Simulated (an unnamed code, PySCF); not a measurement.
Molecule: C$_{6}$H$_{13}$, net charge 0, doublet state. It need not be the lowest isomer of its formula. 
Structure (B3LYP-D3(BJ)/def2-TZVP (unnamed code) minimum search):
```xyz
19

C      1.9162     0.4091     0.9748
C      1.1664     0.3183    -0.3012
C     -0.3421    -0.0725    -0.1809
C     -1.0871     0.9704     0.6576
C     -0.4743    -1.4526     0.4699
C     -0.9360    -0.1134    -1.5919
H      1.9410     1.3265     1.5462
H      2.3926    -0.4595     1.4078
H      1.6387    -0.4216    -0.9560
H      1.2085     1.2796    -0.8241
H     -2.1505     0.7284     0.7178
H     -0.9948     1.9663     0.2174
H     -0.6942     1.0133     1.6747
H      0.0616    -2.2109    -0.1063
H     -0.0709    -1.4515     1.4838
H     -1.5228    -1.7537     0.5255
H     -0.8530     0.8594    -2.0821
H     -0.4210    -0.8487    -2.2145
H     -1.9941    -0.3834    -1.5601
```
Charge 0, spin multiplicity 2.


Wanted: enthalpy of formation at 298 K (from the atomisation energy, B3LYP-D3(BJ)/def2-TZVP harmonic zero-point and thermal terms from PySCF, and the atoms' enthalpies of formation in the G2/97 table; no spin-orbit terms, and no core term in the frozen-core levels), in kJ/mol. Correlated levels leave the core frozen unless marked. Open shells are spin-unrestricted. No spin-orbit coupling. No relativistic terms. The coupled-cluster limit lacks core correlation, which all-electron functionals hold. CBS(X,Y): correlation extrapolated as X^-3; Hartree-Fock from the larger set. The bracket is a focal-point correction in the basis named.

```csv
level,program,enthalpy of formation at 298 K (kJ/mol)
BLYP-D3(BJ)/def2-TZVPD,unnamed code + dftd3,78.2
revPBE-D4/def2-TZVPD,unnamed code + dftd4,48.3
revPBE/def2-TZVPD,unnamed code,182.9
PBE0-D3(BJ)/def2-TZVP,unnamed code + dftd3,-27.7
```

**Question.** What does RI-MP2/CBS(cc-pVTZ,cc-pVQZ)+[CCSD(T)-MP2]/cc-pVTZ (unnamed code) give?

**Answer.** 29.0 kJ/mol
